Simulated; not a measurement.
Ideal-gas functions of H₄NSSi (`N[SiH2][S]`) radical at 800 K and 1 bar, from a frequency run at PBE0-D4/def2-TZVP.

Molar mass 78.19 g/mol, point group Cs (symmetry number 1), electronic degeneracy 2, moments of inertia 31.777, 119.31, 142.326 u Å². Harmonic wavenumbers (cm⁻¹, unscaled): 140, 150, 461, 522, 551, 657, 824, 843, 882, 957, 1582, 2233, 2237, 3589, 3684.

Use S(trans) = R[1.5 ln M + 2.5 ln T − 1.1517]; rotational temperatures θ = 24.2544 K / I; S(rot) = R[ln(√π/σ · √(T³/θAθBθC)) + 1.5]; for each mode x = 1.438777 ν̃/T, S = R[x/(eˣ − 1) − ln(1 − e⁻ˣ)] and H = RT x/(eˣ − 1); 1 cm⁻¹ = 0.0119627 kJ/mol; R = 8.31446 J/(mol·K).

Task: By hand: the entropy, in J/(mol·K).

Result: Translation 183.7. Rotation: θ = 0.7633, 0.2033, 0.1704 K, giving 115.7. Vibration, mode by mode: 19.80, 19.23, 10.11, 9.14, 8.72, 7.39, 5.77, 5.61, 5.30, 4.76, 1.96, 0.76, 0.76, 0.10, 0.08, in all 99.5. Electronic 5.8. Sum 404.7 J/(mol·K).

Task: By hand: H − E and G − E in kJ/mol, counted from the electronic energy.

Result: Zero-point energy ½ × 19312 × 0.0119627 = 115.5; thermal vibration 40.5; translation, rotation and pV give 4 RT = 26.6. H − E = 182.6 kJ/mol, and G − E = 182.6 − 800 × 404.7/1000 = -141.2 kJ/mol.

Vibration gives 25 % of the entropy, 19.8 J/(mol·K) of it from the mode under 150 cm⁻¹: soft modes count most, and the harmonic formula is weakest for them. The sum counts one conformer and one mirror image; others add a mixing term.

Wall times of runs on this molecule (7 atoms): PBE0-D4/def2-TZVP relaxation, 47 s; PBE0-D4/def2-TZVP vibrational analysis, 76 s. They ran on 2 threads (processor not recorded). The program was a development build.
